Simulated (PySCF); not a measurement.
C3H8FN.
SMILES: `C[C@H](N)CF`

Theory: TDDFT PBE0/def2-SVPD, vertical, gas phase, core orbitals frozen in the response (PySCF). Isolated species at its GFN2-xTB geometry (one conformer only). Torsions of this conformer, `[CH3:1][C@H:2]([NH2:3])[CH2:4][F:5]`: C1–C2–C4–F5 -66°, H–N3–C2–C1 -58°, H–N3–C2–C1 61°.

Task: List the vertical singlet excitations with oscillator strengths and describe the spectrum.

Result: 

```json
{"state": "S1", "E (eV)": "6.44", "ν̃ (cm⁻¹)": "51910", "f": "0.034", "|μ| (D)": "1.18", "main configurations (H = HOMO, L = LUMO)": "H→L (94%)"}
{"state": "S2", "E (eV)": "7.37", "ν̃ (cm⁻¹)": "59410", "f": "0.0043", "|μ| (D)": "0.39", "main configurations (H = HOMO, L = LUMO)": "H→L+1 (74%), H→L+2 (21%)"}
{"state": "S3", "E (eV)": "7.47", "ν̃ (cm⁻¹)": "60270", "f": "0.010", "|μ| (D)": "0.60", "main configurations (H = HOMO, L = LUMO)": "H→L+2 (74%), H→L+1 (20%)"}
{"state": "S4", "E (eV)": "7.93", "ν̃ (cm⁻¹)": "63980", "f": "0.0041", "|μ| (D)": "0.37", "main configurations (H = HOMO, L = LUMO)": "H→L+3 (95%)"}
{"state": "S5", "E (eV)": "8.44", "ν̃ (cm⁻¹)": "68110", "f": "0.010", "|μ| (D)": "0.56", "main configurations (H = HOMO, L = LUMO)": "H→L+4 (94%)"}
{"state": "S6", "E (eV)": "8.79", "ν̃ (cm⁻¹)": "70930", "f": "0.022", "|μ| (D)": "0.80", "main configurations (H = HOMO, L = LUMO)": "H-1→L (96%)"}
{"state": "S7", "E (eV)": "8.85", "ν̃ (cm⁻¹)": "71350", "f": "0.013", "|μ| (D)": "0.61", "main configurations (H = HOMO, L = LUMO)": "H→L+5 (78%), H→L+6 (10%)"}
{"state": "S8", "E (eV)": "9.01", "ν̃ (cm⁻¹)": "72700", "f": "0.0076", "|μ| (D)": "0.47", "main configurations (H = HOMO, L = LUMO)": "H-2→L (93%)"}
```

Triplets (Tamm–Dancoff): T1 6.13 eV, H→L (88%); T2 7.22 eV, H→L+1 (53%), H→L+2 (37%); T3 7.31 eV, H→L+2 (55%), H→L+1 (34%), H→L (8%).

The lowest singlet lies at 6.44 eV (193 nm, vacuum ultraviolet) and is of moderate strength; its leading configuration is HOMO→LUMO (94%). The lowest level is also the most intense of those listed (f = 0.034). Löwdin shares by element: HOMO nitrogen 62%, carbon 19% or more, hydrogen 6% or more; LUMO hydrogen 25% or more, carbon 17% or more, nitrogen 11% (atoms not listed hold the other 46%). Orbital energies (eV): HOMO-3 -10.33, HOMO-2 -9.49, HOMO-1 -9.32, HOMO -7.21, LUMO 0.63, LUMO+1 1.32, LUMO+2 1.54. Weighted by f, the mean energy of these states is 7.79 eV. The oscillator strengths of these states sum to 0.105; summed over the whole spectrum of an exact calculation they would give the number of electrons, 42 (Thomas–Reiche–Kuhn). Singlets were solved by full linear response, triplets in the Tamm–Dancoff approximation.

Without π bonds the low states may be Rydberg-like; a valence basis with one diffuse set may place them up to an eV too high.

Time and hardware: the TDDFT PBE0/def2-SVPD run behind this (13 atoms in its input) took 17 s (wall time) on one thread (processor not recorded).
